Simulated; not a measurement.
Born–Oppenheimer molecular dynamics of CH₁₀Si₂ (13 atoms, charge 0, multiplicity 1). It starts at the highest image of a converged band. Of that band: Neighbouring images differ by up to 2.8 eV, so the band resolves the path poorly. A vibrational analysis at the climbing image gives one clearly imaginary mode, 1482i cm⁻¹: a first-order saddle point.

Level of theory: RKS PBE0-D4/6-31G* in the program.

| Item | Value |
| --- | --- |
| ensemble | NVE (velocity Verlet) |
| time step | 0.5 fs |
| steps asked | 143 |
| starting velocities drawn for | 100 K |
| seed | 11185 |

First frame:

```xyz
13
Properties=species:S:1:pos:R:3
Si -0.217 -0.046 0.150
C 0.301 0.114 2.260
H -0.296 0.234 3.176
H 0.825 -0.845 2.307
H 0.997 0.952 2.178
H 1.287 -0.169 -0.009
H -0.514 1.135 -0.712
H -0.713 -1.391 -0.238
Si -2.776 0.427 0.879
H -3.332 0.098 -0.474
H -3.583 -0.369 1.865
H -3.122 1.866 1.127
H -0.883 0.215 1.646
```

(1) How far do the bonds stretch over the last three quarters of this one trajectory? (Pairs bonded in most of those frames.)

Answers

(1) 
```
   bond  mean (Å)  spread (Å)  shortest  longest
 Si1–H6     1.488       0.014      1.46     1.51
 Si1–H7     1.496       0.020      1.46     1.53
 Si1–H8     1.497       0.010      1.48     1.52
Si1–Si9     2.359       0.169      2.17     2.66
  C2–H3     1.099       0.014      1.07     1.13
  C2–H4     1.093       0.015      1.07     1.12
  C2–H5     1.095       0.015      1.07     1.12
 C2–H13     1.103       0.055      1.01     1.18
Si9–H10     1.496       0.016      1.47     1.52
Si9–H11     1.496       0.009      1.48     1.51
Si9–H12     1.495       0.019      1.47     1.53
```

Mean temperature of the second half: 2357 K. The conserved energy stayed within 0.16 meV per atom of its start (net change -0.066 meV per atom), so the integration is sound. The kinetic energy rose, since the run started high on the potential surface and went downhill. It ends in pieces (CH4 + H6Si2), so much of that is their flight and rotation, not heat. A run of 0.071 ps of so small a system gives no equilibrium averages. The orbitals stay closed-shell, which can raise the energy where a bond breaks towards radicals; this wasn't checked here.

Run time: 7 min on 1 thread of Arm Neoverse V2 (shared host), peak memory 0.14 GiB.
